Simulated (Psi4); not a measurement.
# C2H− (SMILES [C-]#C): PBE0/cc-pVDZ (sweep point 3)

What is the vertical ionisation energy of C2H− at PBE0/cc-pVDZ (sweep point 3)? 

Program for the calculation: Psi4 1.11.

### Step 1. The system as given

The species is C2H− (3 atoms), typed as a singlet with charge -1. As SMILES, `[C-]#C`. The shape is that of a PBE0-D4/def2-TZVPD optimisation.

Bond lengths: C1–C2 1.239 Å, C2–H3 1.071 Å. Angles: C1–C2–H3 180.0°.

### Step 2. The energy at PBE0/cc-pVDZ (sweep point 3)

calc.dat

```
memory 1600 mb

molecule {
  -1 1
  C      0.629700     0.896400     0.445600
  C     -0.029800    -0.042400    -0.020900
  H     -0.599900    -0.854000    -0.424700
  symmetry c1
}

set globals {
  basis                cc-pVDZ
  puream               true
  scf_type             pk
  dft_radial_points    99
  dft_spherical_points 590
  d_convergence        0.0001
  e_convergence        0.0001
}

energy("pbe0")
print_variables()
```

Command:

```bash
$ psi4 -n 1 calc.dat calc.out
```

calc.out:

```text
Psi4 1.11 release

   => Loading Basis Set <=

    Name: CC-PVDZ
    Role: ORBITAL
    Keyword: BASIS

         ---------------------------------------------------------
                                   SCF
                              RKS Reference
                        1 Threads,   1525 MiB Core
         ---------------------------------------------------------

  ==> Geometry <==

    Molecular point group: c1
    Full point group: Cs

    Geometry (in Angstrom), charge = -1, multiplicity = 1:

       Center              X                  Y                   Z               Mass
    ------------   -----------------  -----------------  -----------------  -----------------
         C           -0.636493439646    -0.259520166654    -0.000000000000    12.000000000000
         C            0.510363708268     0.208055091756     0.000000000000    12.000000000000
         H            1.501805103206     0.612785829905     0.000000000000     1.007825032230

  Running in c1 symmetry.

  Rotational constants: A = 98228029.62260  B =      1.40876  C =      1.40876 [cm^-1]
  Rotational constants: A = 2944802244505.69678  B =  42233.50994  C =  42233.50933 [MHz]
  Nuclear repulsion =   19.721480042233342

  Charge       = -1
  Multiplicity = 1
  Electrons    = 14
  Nalpha       = 7
  Nbeta        = 7

  ==> Algorithm <==

  SCF Algorithm Type is PK.
  DIIS enabled.
  MOM disabled.
  Fractional occupation disabled.
  Guess Type is SAD.
  Energy threshold   = 1.00e-04
  Density threshold  = 1.00e-04
  Integral threshold = 1.00e-12

  ==> Primary Basis <==

  Basis Set: CC-PVDZ
    Blend: CC-PVDZ
    Number of shells: 15
    Number of basis functions: 33
    Number of Cartesian functions: 35
    Spherical Harmonics?: true
    Max angular momentum: 2

  ==> DFT Potential <==

   => LibXC <=

    Version 7.1.2

   => Composite Functional: PBE0 <=

    PBE0 Hyb-GGA Exchange-Correlation Functional

    Deriv               =              1
    GGA                 =           TRUE
    Meta                =          FALSE

    Exchange Hybrid     =           TRUE
    MP2 Hybrid          =          FALSE

   => Exchange Functionals <=

    0.7500   Perdew, Burke & Ernzerhof

   => Exact (HF) Exchange <=

    0.2500               HF

   => Correlation Functionals <=

    1.0000   Perdew, Burke & Ernzerhof

   => LibXC Density Thresholds  <==

    XC_HYB_GGA_XC_PBEH:  1.00E-15

   => Molecular Quadrature <=

    Radial Scheme          =       TREUTLER
    Pruning Scheme         =           NONE
    Nuclear Scheme         =       TREUTLER

    Blocking Scheme        =         OCTREE
    BS radius alpha        =              1
    Pruning alpha          =              1
    Radial Points          =             99
    Spherical Points       =            590
    Total Points           =         166816
    Total Blocks           =           1295
    Max Points             =            256
    Max Functions          =             33
    Weights Tolerance      =       1.00E-15

  ==> Integral Setup <==

  Using in-core PK algorithm.
   Calculation information:
      Number of atoms:                   3
      Number of AO shells:              15
      Number of primitives:             49
      Number of atomic orbitals:        35
      Number of basis functions:        33

      Integral cutoff                 1.00e-12
      Number of threads:                 1

  Performing in-core PK
  Using 315282 doubles for integral storage.
  We computed 7260 shell quartets total.
  Whereas there are 7260 unique shell quartets.

  ==> DiskJK: Disk-Based J/K Matrices <==

    J tasked:                  Yes
    K tasked:                  Yes
    wK tasked:                  No
    Memory [MiB]:              983
    Schwarz Cutoff:          1E-12

  Cached 100.0% of DFT collocation blocks in 0.158 [GiB].

  Minimum eigenvalue in the overlap matrix is 2.6727511881E-03.
  Reciprocal condition number of the overlap matrix is 7.3148746067E-04.
    Using symmetric orthogonalization.

  ==> Pre-Iterations <==

  SCF Guess: Superposition of Atomic Densities via on-the-fly atomic UHF (no occupation information).

   -------------------------
    Irrep   Nso     Nmo
   -------------------------
     A         33      33
   -------------------------
    Total      33      33
   -------------------------

  ==> Iterations <==

                        Total Energy        Delta E     RMS |[F,P]|

   @RKS iter SAD:   -75.93946647188814   -7.59395e+01   0.00000e+00
   @RKS iter   1:   -76.36805988754227   -4.28593e-01   1.73634e-02 ADIIS/DIIS
   @RKS iter   2:   -76.35548522741438    1.25747e-02   1.86517e-02 ADIIS/DIIS
   @RKS iter   3:   -76.58674883665330   -2.31264e-01   4.65549e-03 ADIIS/DIIS
   @RKS iter   4:   -76.59856367775544   -1.18148e-02   1.67854e-03 ADIIS/DIIS
   @RKS iter   5:   -76.60011393169255   -1.55025e-03   1.10364e-04 ADIIS/DIIS
   @RKS iter   6:   -76.60012302927993   -9.09759e-06   9.91316e-06 DIIS
  Energy and wave function converged.

  ==> Post-Iterations <==

   Electrons on quadrature grid:
      Ntotal   =   13.9999999774 ; deviation = -2.258e-08

    Orbital Energies [Eh]
    ---------------------

    Doubly Occupied:

       1A     -9.930221     2A     -9.920568     3A     -0.458696
       4A     -0.274289     5A      0.001766     6A      0.001766
       7A      0.007378

    Virtual:

       8A      0.303933     9A      0.338641    10A      0.338641
      11A      0.557395    12A      0.665986    13A      0.754704
      14A      0.754704    15A      0.881984    16A      0.881984
      17A      0.928447    18A      0.995539    19A      1.271203
      20A      1.335038    21A      1.335038    22A      1.341185
      23A      1.341186    24A      1.413091    25A      1.715322
      26A      1.715322    27A      1.838737    28A      1.838737
      29A      2.142361    30A      2.455617    31A      2.455618
      32A      2.490060    33A      3.295984

    Final Occupation by Irrep:
              A
    DOCC [     7 ]
    NA   [     7 ]
    NB   [     7 ]

  @RKS Final Energy:   -76.60012302927993

   => Energetics <=

    Nuclear Repulsion Energy =             19.7214800422333418
    One-Electron Energy =                -145.3893179687590589
    Two-Electron Energy =                  57.6054652638170239
    DFT Exchange-Correlation Energy =      -8.5377503665712258
    Empirical Dispersion Energy =           0.0000000000000000
    VV10 Nonlocal Energy =                  0.0000000000000000
    Total Energy =                        -76.6001230292799278

Computation Completed

Properties will be evaluated at   0.000000,   0.000000,   0.000000 [a0]

Properties computed using the SCF density matrix

 Multipole Moments:

 ------------------------------------------------------------------------------------
     Multipole            Electronic (a.u.)      Nuclear  (a.u.)        Total (a.u.)
 ------------------------------------------------------------------------------------

 L = 1.  Multiply by 2.5417464519 to convert [e a0] to [Debye]
 Dipole X            :         -0.4119635            1.4078964            0.9959330
 Dipole Y            :         -0.1681919            0.5744680            0.4062761
 Dipole Z            :         -0.0000000            0.0000000           -0.0000000
 Magnitude           :                                                    1.0756127

 ------------------------------------------------------------------------------------

	total time  =          1 seconds =       0.02 minutes

  Variable Map:
  ----------------------------------------------------------------------------
  "CURRENT ENERGY"              =>     -76.600123029280
  "CURRENT REFERENCE ENERGY"    =>     -76.600123029280
  "DD SOLVATION ENERGY"         =>       0.000000000000
  "DFT FUNCTIONAL TOTAL ENERGY" =>     -76.600123029280
  "DFT TOTAL ENERGY"            =>     -76.600123029280
  "DFT VV10 ENERGY"             =>       0.000000000000
  "DFT XC ENERGY"               =>      -8.537750366571
  "GRID ELECTRONS ALPHA"        =>       6.999999988711
  "GRID ELECTRONS BETA"         =>       6.999999988711
  "GRID ELECTRONS TOTAL"        =>      13.999999977422
  "NUCLEAR REPULSION ENERGY"    =>      19.721480042233
  "ONE-ELECTRON ENERGY"         =>    -145.389317968759
  "PCM POLARIZATION ENERGY"     =>       0.000000000000
  "PE ENERGY"                   =>       0.000000000000
  "SCF ITERATION ENERGY"        =>     -76.600123029280
  "SCF ITERATIONS"              =>       6.000000000000
  "SCF TOTAL ENERGY"            =>     -76.600123029280
  "TWO-ELECTRON ENERGY"         =>      57.605465263817
  "XC GRID RADIAL POINTS"       =>      99.000000000000
  "XC GRID SPHERICAL POINTS"    =>     590.000000000000
  "XC GRID TOTAL POINTS"        =>  166816.000000000000

  Array Variable Map:
  ----------------------------------------------------------------------------
  "CURRENT DIPOLE"              =>       0.995932963526 ... -0.000000000001 1 by 3
  "SCF DIPOLE"                  =>       0.995932963526 ... -0.000000000001 1 by 3
  "SCF TOTAL ENERGIES"          =>     -75.939466471888 ... -76.600123029280 1 by 7

    Psi4 run time: 0:00:01.47
```

Run time: 2.1 s. Hardware: 1 thread of AMD EPYC 9R45 (Zen 5), shared host; peak memory 0.39 GiB.

### Step 3. Doublet neutral C2H, same level

input.in

```
memory 1600 MB

molecule {
  0 2
  C      0.629700     0.896400     0.445600
  C     -0.029800    -0.042400    -0.020900
  H     -0.599900    -0.854000    -0.424700
  symmetry c1
}

set {
  basis                cc-pVDZ
  reference            uks
  puream               true
  scf_type             pk
  dft_radial_points    99
  dft_spherical_points 590
  d_convergence        0.0001
  e_convergence        0.0001
  maxiter              150
}

e, wfn = energy("pbe0", return_wfn=True)
print_variables()
```

Command:

```bash
$ psi4 -i input.in -o input.out -n 1
```

input.out:

```text
Psi4 1.11 release

   => Loading Basis Set <=

    Name: CC-PVDZ
    Role: ORBITAL
    Keyword: BASIS

         ---------------------------------------------------------
                                   SCF
                              UKS Reference
                        1 Threads,   1525 MiB Core
         ---------------------------------------------------------

  ==> Geometry <==

    Molecular point group: c1
    Full point group: Cs

    Geometry (in Angstrom), charge = 0, multiplicity = 2:

       Center              X                  Y                   Z               Mass
    ------------   -----------------  -----------------  -----------------  -----------------
         C           -0.636493439646    -0.259520166654    -0.000000000000    12.000000000000
         C            0.510363708268     0.208055091756     0.000000000000    12.000000000000
         H            1.501805103206     0.612785829905     0.000000000000     1.007825032230

  Running in c1 symmetry.

  Rotational constants: A = 98228029.62260  B =      1.40876  C =      1.40876 [cm^-1]
  Rotational constants: A = 2944802244505.69678  B =  42233.50994  C =  42233.50933 [MHz]
  Nuclear repulsion =   19.721480042233342

  Charge       = 0
  Multiplicity = 2
  Electrons    = 13
  Nalpha       = 7
  Nbeta        = 6

  ==> Algorithm <==

  SCF Algorithm Type is PK.
  DIIS enabled.
  MOM disabled.
  Fractional occupation disabled.
  Guess Type is SAD.
  Energy threshold   = 1.00e-04
  Density threshold  = 1.00e-04
  Integral threshold = 1.00e-12

  ==> Primary Basis <==

  Basis Set: CC-PVDZ
    Blend: CC-PVDZ
    Number of shells: 15
    Number of basis functions: 33
    Number of Cartesian functions: 35
    Spherical Harmonics?: true
    Max angular momentum: 2

  ==> DFT Potential <==

   => LibXC <=

    Version 7.1.2

   => Composite Functional: PBE0 <=

    PBE0 Hyb-GGA Exchange-Correlation Functional

    Deriv               =              1
    GGA                 =           TRUE
    Meta                =          FALSE

    Exchange Hybrid     =           TRUE
    MP2 Hybrid          =          FALSE

   => Exchange Functionals <=

    0.7500   Perdew, Burke & Ernzerhof

   => Exact (HF) Exchange <=

    0.2500               HF

   => Correlation Functionals <=

    1.0000   Perdew, Burke & Ernzerhof

   => LibXC Density Thresholds  <==

    XC_HYB_GGA_XC_PBEH:  1.00E-15

   => Molecular Quadrature <=

    Radial Scheme          =       TREUTLER
    Pruning Scheme         =           NONE
    Nuclear Scheme         =       TREUTLER

    Blocking Scheme        =         OCTREE
    BS radius alpha        =              1
    Pruning alpha          =              1
    Radial Points          =             99
    Spherical Points       =            590
    Total Points           =         166816
    Total Blocks           =           1295
    Max Points             =            256
    Max Functions          =             33
    Weights Tolerance      =       1.00E-15

  ==> Integral Setup <==

  Using in-core PK algorithm.
   Calculation information:
      Number of atoms:                   3
      Number of AO shells:              15
      Number of primitives:             49
      Number of atomic orbitals:        35
      Number of basis functions:        33

      Integral cutoff                 1.00e-12
      Number of threads:                 1

  Performing in-core PK
  Using 315282 doubles for integral storage.
  We computed 7260 shell quartets total.
  Whereas there are 7260 unique shell quartets.

  ==> DiskJK: Disk-Based J/K Matrices <==

    J tasked:                  Yes
    K tasked:                  Yes
    wK tasked:                  No
    Memory [MiB]:              983
    Schwarz Cutoff:          1E-12

  Cached 100.0% of DFT collocation blocks in 0.158 [GiB].

  Minimum eigenvalue in the overlap matrix is 2.6727511881E-03.
  Reciprocal condition number of the overlap matrix is 7.3148746067E-04.
    Using symmetric orthogonalization.

  ==> Pre-Iterations <==

  SCF Guess: Superposition of Atomic Densities via on-the-fly atomic UHF (no occupation information).

   -------------------------
    Irrep   Nso     Nmo
   -------------------------
     A         33      33
   -------------------------
    Total      33      33
   -------------------------

  ==> Iterations <==

                        Total Energy        Delta E     RMS |[F,P]|

   @UKS iter SAD:   -75.93946647188814   -7.59395e+01   0.00000e+00
   @UKS iter   1:   -76.39589771683052   -4.56431e-01   1.33819e-02 DIIS/ADIIS
   @UKS iter   2:   -76.30611210864804    8.97856e-02   1.79609e-02 DIIS/ADIIS
   @UKS iter   3:   -76.48567834929874   -1.79566e-01   6.24751e-03 DIIS/ADIIS
   @UKS iter   4:   -76.51063503457461   -2.49567e-02   6.10285e-04 DIIS/ADIIS
   @UKS iter   5:   -76.51111411258633   -4.79078e-04   1.98759e-04 DIIS/ADIIS
   @UKS iter   6:   -76.51131474958319   -2.00637e-04   1.11795e-04 DIIS/ADIIS
   @UKS iter   7:   -76.51141169177174   -9.69422e-05   1.77577e-05 DIIS
  Energy and wave function converged.

  ==> Post-Iterations <==

   Electrons on quadrature grid:
      Nalpha   =    6.9999999886 ; deviation = -1.142e-08
      Nbeta    =    5.9999999889 ; deviation = -1.108e-08
      Ntotal   =   12.9999999775 ; deviation = -2.250e-08

   @Spin Contamination Metric:   4.731148798E-02
   @S^2 Expected:                7.500000000E-01
   @S^2 Observed:                7.973114880E-01
   @S   Expected:                5.000000000E-01
   @S   Observed:                5.000000000E-01

    Orbital Energies [Eh]
    ---------------------

    Alpha Occupied:

       1A    -10.311431     2A    -10.268910     3A     -0.789485
       4A     -0.570667     5A     -0.420071     6A     -0.320009
       7A     -0.320009

    Alpha Virtual:

       8A      0.022226     9A      0.022226    10A      0.098399
      11A      0.280790    12A      0.375022    13A      0.470866
      14A      0.470866    15A      0.582257    16A      0.583314
      17A      0.583314    18A      0.753128    19A      0.963804
      20A      1.014708    21A      1.014708    22A      1.026355
      23A      1.026356    24A      1.113565    25A      1.389627
      26A      1.389627    27A      1.516200    28A      1.516200
      29A      1.805333    30A      2.141208    31A      2.141209
      32A      2.159046    33A      2.996922

    Beta Occupied:

       1A    -10.287008     2A    -10.270268     3A     -0.769215
       4A     -0.558306     5A     -0.304588     6A     -0.304588

    Beta Virtual:

       7A     -0.173449     8A      0.050955     9A      0.050955
      10A      0.100238    11A      0.305730    12A      0.411086
      13A      0.478658    14A      0.478658    15A      0.599243
      16A      0.599243    17A      0.652861    18A      0.750386
      19A      0.988259    20A      1.025534    21A      1.025534
      22A      1.051884    23A      1.051885    24A      1.141897
      25A      1.406711    26A      1.406711    27A      1.555198
      28A      1.555198    29A      1.854868    30A      2.162777
      31A      2.162777    32A      2.195203    33A      3.006232

    Final Occupation by Irrep:
              A
    DOCC [     6 ]
    SOCC [     1 ]
    NA   [     7 ]
    NB   [     6 ]

  @UKS Final Energy:   -76.51141169177174

   => Energetics <=

    Nuclear Repulsion Energy =             19.7214800422333418
    One-Electron Energy =                -141.0235621221307838
    Two-Electron Energy =                  53.1005304925975921
    DFT Exchange-Correlation Energy =      -8.3098601044718912
    Empirical Dispersion Energy =           0.0000000000000000
    VV10 Nonlocal Energy =                  0.0000000000000000
    Total Energy =                        -76.5114116917717553

  UHF NO Occupations:
  HONO-2 :    5  A 1.9882871
  HONO-1 :    6  A 1.9882871
  HONO-0 :    7  A 1.0000000
  LUNO+0 :    8  A 0.0117129
  LUNO+1 :    9  A 0.0117129
  LUNO+2 :   10  A 0.0002015
  LUNO+3 :   11  A 0.0001655

Computation Completed

Properties will be evaluated at   0.000000,   0.000000,   0.000000 [a0]

Properties computed using the SCF density matrix

 Multipole Moments:

 ------------------------------------------------------------------------------------
     Multipole            Electronic (a.u.)      Nuclear  (a.u.)        Total (a.u.)
 ------------------------------------------------------------------------------------

 L = 1.  Multiply by 2.5417464519 to convert [e a0] to [Debye]
 Dipole X            :         -1.1250222            1.4078964            0.2828743
 Dipole Y            :         -0.4591622            0.5744680            0.1153058
 Dipole Z            :         -0.0000000            0.0000000           -0.0000000
 Magnitude           :                                                    0.3054722

 ------------------------------------------------------------------------------------

	total time  =          2 seconds =       0.03 minutes

  Variable Map:
  ----------------------------------------------------------------------------
  "CURRENT ENERGY"              =>     -76.511411691772
  "CURRENT REFERENCE ENERGY"    =>     -76.511411691772
  "DD SOLVATION ENERGY"         =>       0.000000000000
  "DFT FUNCTIONAL TOTAL ENERGY" =>     -76.511411691772
  "DFT TOTAL ENERGY"            =>     -76.511411691772
  "DFT VV10 ENERGY"             =>       0.000000000000
  "DFT XC ENERGY"               =>      -8.309860104472
  "GRID ELECTRONS ALPHA"        =>       6.999999988580
  "GRID ELECTRONS BETA"         =>       5.999999988918
  "GRID ELECTRONS TOTAL"        =>      12.999999977497
  "NUCLEAR REPULSION ENERGY"    =>      19.721480042233
  "ONE-ELECTRON ENERGY"         =>    -141.023562122131
  "PCM POLARIZATION ENERGY"     =>       0.000000000000
  "PE ENERGY"                   =>       0.000000000000
  "SCF ITERATION ENERGY"        =>     -76.511411691772
  "SCF ITERATIONS"              =>       7.000000000000
  "SCF TOTAL ENERGY"            =>     -76.511411691772
  "TWO-ELECTRON ENERGY"         =>      53.100530492598
  "XC GRID RADIAL POINTS"       =>      99.000000000000
  "XC GRID SPHERICAL POINTS"    =>     590.000000000000
  "XC GRID TOTAL POINTS"        =>  166816.000000000000

  Array Variable Map:
  ----------------------------------------------------------------------------
  "CURRENT DIPOLE"              =>       0.282874295406 ... -0.000000000002 1 by 3
  "SCF DIPOLE"                  =>       0.282874295406 ... -0.000000000002 1 by 3
  "SCF TOTAL ENERGIES"          =>     -75.939466471888 ... -76.511411691772 1 by 8

    Psi4 run time: 0:00:02.22
```

It took 2.9 s on 1 thread of AMD EPYC 9R45 (Zen 5), shared host; peak memory 0.39 GiB.

### Step 4. Outcome

At PBE0/cc-pVDZ (sweep point 3):

| quantity | value |
| --- | --- |
| singlet C2H−: total energy | -76.60012 Eh |
| singlet C2H−: HOMO energy | 0.20 eV |
| singlet C2H−: LUMO energy | 8.27 eV |
| singlet C2H−: HOMO–LUMO gap | 8.07 eV |
| doublet neutral C2H: total energy | -76.51141 Eh |
| doublet neutral C2H: dipole moment | 0.78 D |
| doublet neutral C2H: HOMO energy (highest over α and β) | -8.29 eV |
| doublet neutral C2H: LUMO energy (lowest over α and β) | -4.72 eV |
| doublet neutral C2H: ⟨S²⟩ | 0.797 |
| vertical ionisation energy (to the doublet neutral) | 2.414 eV |

What this shows: Removing an electron at fixed nuclei costs 2.41 eV (56 kcal/mol). The HOMO of this anion lies above zero, so its frontier levels hang on the basis. 
